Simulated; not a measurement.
Debugging a rigid scan of one bond length of BH4O (charge -1), SMILES [BH3-]O (unnamed code through its Python package).

Contents of `bh4o.xyz`:
```text
6

B    -0.69579    0.00246   -0.02929
O     1.85361   -0.84186   -0.75682
H    -0.92331    2.20641   -0.44313
H    -2.22437   -1.13080   -1.23152
H    -1.04217   -0.39721    2.16182
H     3.03202    0.16081    0.29914
```

`scan_bh4o.py`
```python
"""Potential curve of BH4O(-) along one bond."""

import dft as az
import matplotlib.pyplot as plt
import numpy as np


def main() -> None:
    molecule = az.Crystal.molecule_from_extxyz("bh4o.xyz")

    symbols = [site.symbol for site in molecule.cartesian_sites]
    start = np.array([site.position_ang for site in molecule.cartesian_sites])
    axis = (start[5] - start[1]) / np.linalg.norm(start[5] - start[1])
    moving = [5]
    lengths, energies = [0.872, 0.912, 0.952, 0.991, 1.031, 1.071, 1.11, 1.17], []
    for length in lengths:
        xyz = start.copy()
        xyz[moving] += (length - np.linalg.norm(start[5] - start[1])) * axis
        point = az.Crystal.molecule()
        for symbol, place in zip(symbols, xyz):
            point = point.atom(symbol, place.tolist())
        calculation = (
            point.calculation()
            .basis(gaussian="6-31G*")  # atom-centred Gaussian functions
            .functional("HF")
            .charge(-1)  # electrons removed from the neutral system
        )
        r = calculation.run(threads=1, pin="off").report
        energies.append(r["free_energy_ev"])
        print(f"r = {length:6.3f} A  E = {energies[-1]:.5f} eV  <S^2> = {abs(r['mean_field']['state']['spin_squared']):.3f}")

    # quartic fit about the minimum
    fit = np.polynomial.Polynomial.fit(lengths, np.array(energies) - min(energies), 4).convert()
    roots = [r.real for r in fit.deriv().roots() if abs(r.imag) < 1e-9 and fit.deriv(2)(r.real) > 0]
    r_e = min(roots, key=lambda r: abs(r - lengths[int(np.argmin(energies))]))
    print(f"minimum of the fit at {r_e:.4f} A, force constant {fit.deriv(2)(r_e):.2f} eV/A^2")
    plt.figure(figsize=(4.5, 3))
    plt.plot(lengths, np.array(energies) - min(energies), "o-")
    plt.xlabel("bond length (A)")
    plt.ylabel("E - E(min) (eV)")
    plt.tight_layout()
    plt.savefig("scan.png", dpi=100)


if __name__ == "__main__":
    main()
```

```console
$ python scan_bh4o.py
r =  0.872 A  E = -2757.36690 eV  <S^2> = 0.000
r =  0.912 A  E = -2757.53445 eV  <S^2> = 0.000
r =  0.952 A  E = -2757.58214 eV  <S^2> = 0.000
r =  0.991 A  E = -2757.54148 eV  <S^2> = 0.000
r =  1.031 A  E = -2757.43287 eV  <S^2> = 0.000
r =  1.071 A  E = -2757.27422 eV  <S^2> = 0.000
r =  1.110 A  E = -2757.08465 eV  <S^2> = 0.000
r =  1.170 A  E = -2756.74845 eV  <S^2> = 0.000
minimum of the fit at 0.9514 A, force constant 56.90 eV/A^2
```

No error stopped it. What is wrong with the input all the same?

The fault: lengths in bohr are read as angstrom. Mended:

```diff
--- bh4o.xyz
+++ bh4o.xyz
@@ -3,6 +3,6 @@
-B    -0.69579    0.00246   -0.02929
-O     1.85361   -0.84186   -0.75682
-H    -0.92331    2.20641   -0.44313
-H    -2.22437   -1.13080   -1.23152
-H    -1.04217   -0.39721    2.16182
-H     3.03202    0.16081    0.29914
+B    -0.36820    0.00130   -0.01550
+O     0.98090   -0.44550   -0.40050
+H    -0.48860    1.16760   -0.23450
+H    -1.17710   -0.59840   -0.65170
+H    -0.55150   -0.21020    1.14400
+H     1.60450    0.08510    0.15830
```

The mended script runs so:

```console
$ python scan_bh4o.py
r =  0.872 A  E = -2771.40590 eV  <S^2> = 0.000
r =  0.912 A  E = -2771.55873 eV  <S^2> = 0.000
r =  0.952 A  E = -2771.59277 eV  <S^2> = 0.000
r =  0.991 A  E = -2771.53957 eV  <S^2> = 0.000
r =  1.031 A  E = -2771.41864 eV  <S^2> = 0.000
r =  1.071 A  E = -2771.24800 eV  <S^2> = 0.000
r =  1.110 A  E = -2771.04688 eV  <S^2> = 0.000
r =  1.170 A  E = -2770.69287 eV  <S^2> = 0.000
minimum of the fit at 0.9457 A, force constant 58.69 eV/A^2
```

Caveats:
- Total energies depend on the basis set; only differences at equal settings carry meaning.
- The rest of the molecule is held rigid at a force-field or estimated start geometry, and the basis set is modest; single-reference methods fail as a bond breaks.
- Hartree-Fock leaves correlation out, so bond, atomisation and ionisation energies come out well too low.
- The orbitals are restricted, so S² is zero by construction.
- Anions want diffuse functions, which this basis lacks.
- It ran for 2.1 s on 1 thread of Arm Neoverse V1 (shared host), peak memory 0.18 GiB.
